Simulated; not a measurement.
Debugging the interaction energy of a dimer with the counterpoise correction of C₂H₄S, SMILES C=CS (unnamed code's Python interface).

`dimer_c2h4s.py`
```python
"""Interaction energy of two C2H4S molecules, with the counterpoise correction."""

import dft as az

BASIS_SET = "cc-pVDZ"
XC = "pbe0"

FIRST = [
    ("C", (-0.9225, 0.29, -0.5002)),
    ("C", (0.2158, 0.1792, 0.0743)),
    ("S", (0.7205, -1.3541, 0.6356)),
    ("H", (-1.5809, -0.4856, -0.6584)),
    ("H", (-1.2882, 1.302, -0.8848)),
    ("H", (0.8785, 1.0517, 0.2003)),
    ("H", (1.9771, -0.9832, 1.1329)),
]
SECOND = [
    ("C", (-0.739, -0.2335, 3.7783)),
    ("C", (-0.6933, -0.381, 5.0488)),
    ("S", (-1.7354, 0.5486, 6.0339)),
    ("H", (-1.3661, 0.4153, 3.2824)),
    ("H", (-0.0538, -0.8396, 3.0934)),
    ("H", (-0.0041, -1.1052, 5.5145)),
    ("H", (-1.351, 0.0316, 7.2784)),
]

def energy(atoms, ghosts=()):
    molecule = az.Crystal.molecule()
    for symbol, xyz in atoms:
        molecule = molecule.atom(symbol, xyz)
    calc = (
        molecule
        .basis(gaussian=BASIS_SET)
        .functional(XC)
    )
    deck = calc.input()
    if ghosts:
        deck = deck.set(az.key.basis.gaussian.ghost_atoms, [{"symbol": s, "position_ang": list(xyz)} for s, xyz in ghosts])
    return az.Session.from_dict(deck).plan().execute().report["free_energy_ev"]


def main() -> None:
    # ghost atoms carry the functions of the partner
    both = energy(FIRST + SECOND)
    alone = energy(FIRST) + energy(SECOND)
    ghosted = energy(FIRST, SECOND) + energy(SECOND, FIRST)
    print(f"dimer {both:.6f} eV")
    print(f"interaction, uncorrected   {96.485332 * (both - alone):8.3f} kJ/mol")
    print(f"interaction, counterpoise  {96.485332 * (both - ghosted):8.3f} kJ/mol")
    print(f"basis-set superposition    {96.485332 * (alone - ghosted):8.3f} kJ/mol")


if __name__ == "__main__":
    main()
```

```console
$ python dimer_c2h4s.py
Traceback (most recent call last):
  File "dimer_c2h4s.py", line 54, in <module>
    main()
    ~~~~^^
  File "dimer_c2h4s.py", line 44, in main
    both = energy(FIRST + SECOND)
  File "dimer_c2h4s.py", line 33, in energy
    .basis(gaussian=BASIS_SET)
     ^^^^^
AttributeError: 'Crystal' object has no attribute 'basis'
```

What is wrong, and how is it mended?

The fault: settings are called on the crystal, without .calculation(). Mended:

```diff
--- before
+++ after
@@ -31,3 +31,3 @@
     calc = (
-        molecule
+        molecule.calculation()
         .basis(gaussian=BASIS_SET)
```

With that change:

`python dimer_c2h4s.py` gives:
```text
dimer -25934.298927 eV
interaction, uncorrected     -0.598 kJ/mol
interaction, counterpoise     1.707 kJ/mol
basis-set superposition       2.305 kJ/mol
```

Reading the output:
- Total energies depend on the basis set; only differences at equal settings carry meaning.
- The dimer is a generated trial pose of unrelaxed monomers, not a minimum, so the figure is no binding energy, and the basis set is small.
- This level lacks the dispersion part of the attraction (electrostatics and induction are there), which can decide the sign where the interaction is weak.
- Finished in 18 s on 1 thread of Intel(R) Xeon(R) Platinum 8259CL CPU @ 2.50GHz (Skylake/Cascade Lake), on a shared host, peak memory 0.35 GiB.

(Lines on the test bed's own set-up are left out of the output.)
